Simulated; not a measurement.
[Cl···H···SiH], doublet along the distance Cl1-H2

Starting geometry:

```yaml
atoms:
  - { symbol: Cl, position_ang: [-1.5667, 0.0227, 0.0000] }
  - { symbol: H, position_ang: [-0.2879, 0.0227, 0.0000] }
  - { symbol: Si, position_ang: [1.9053, 0.0227, 0.0000] }
  - { symbol: H, position_ang: [2.3018, -1.4568, 0.0000] }
```

From there H2 is moved from one fragment to the other while all else, the fragments' distance too, stays fixed; atoms are numbered as listed. Energies are in eV, counted from the starting geometry at the same level.

Basis cc-pVDZ. Correlated methods freeze the noble-gas cores. R marks a restricted (for open shells ROHF) determinant, U an unrestricted one. Active spaces: valence = (13e, 10o) chosen from the atoms' valence shells.

Runs in a small pair space aren't shown, since their orbitals change along the scan. A value is left out where its run failed or describes another state than the reference as far as symmetry and spin tell, or, spin-broken singlets apart, can't be checked.

Full CI isn't at hand for all of this; UCCSDT(Q) serves as the reference, and is uncertain by about the last step of the cluster series. The frozen core follows each run's orbitals, which can shift R against U totals by a few meV.

| distance Cl1-H2 (Å) | UCCSDT(Q) | error RHF | error RCCSD | error UCCSD | error BCCD(T) | error RCCSDT(Q) | error MRCISD (valence space) |
| --- | --- | --- | --- | --- | --- | --- | --- |
| 1.189 | 0.226 | -0.053 | -0.008 | -0.008 | -0.002 | 0.000 | -0.005 |
| 1.279 | 0.000 | 0.000 | 0.000 | 0.000 | 0.000 | 0.000 | 0.000 |
| 1.386 | 0.048 | 0.069 | 0.013 | 0.013 | 0.003 | 0.000 | 0.005 |
| 1.494 | 0.245 | 0.145 | 0.030 | 0.027 | 0.006 | 0.000 | 0.009 |
| 1.602 | 0.458 | 0.225 | 0.047 | 0.041 | 0.011 | 0.000 | 0.012 |
| 1.709 | 0.618 | 0.282 | 0.054 | 0.045 | 0.014 | 0.000 | 0.013 |
| 1.817 | – | – | – | – | – | – | – |
| 1.924 | – | – | – | – | – | – | – |
| 2.032 | – | – | – | – | – | – | – |

Errors are those of relative energies. In total energy the starting point itself misses UCCSDT(Q) by: RHF 7.245, RCCSD 0.163, UCCSD 0.160, BCCD(T) 0.032, RCCSDT(Q) 0.000, MRCISD (valence space) 0.510 eV.

Spread of the error over the points with a reference, to 1.709 Å (largest less smallest): RCCSDT(Q) 0.000, BCCD(T) 0.015, MRCISD (valence space) 0.018, UCCSD 0.054, RCCSD 0.062, RHF 0.335 eV.

Time and hardware: 187 timed runs behind this (inputs of 4 atoms) took 1.3 s to 1.8 min of wall time each (median 6.5 s), on one thread of Intel Xeon Platinum 8375C. For example: BCCD(T)/cc-pVDZ (9 runs), 5 to 13 s each; CCSD(T)/cc-pVDZ (18 runs), 4.5 to 33 s each; CCSDT(Q)/cc-pVDZ (18 runs), 35 s to 1.8 min each. Launch command: `dft run in.yaml --threads 1 --pin off --events-out ev --progress --plain --max-ram 2393MiB`. The times give a sense of scale, and aren't a controlled comparison. The hosts were shared, so the times are rough. The program was a development build.
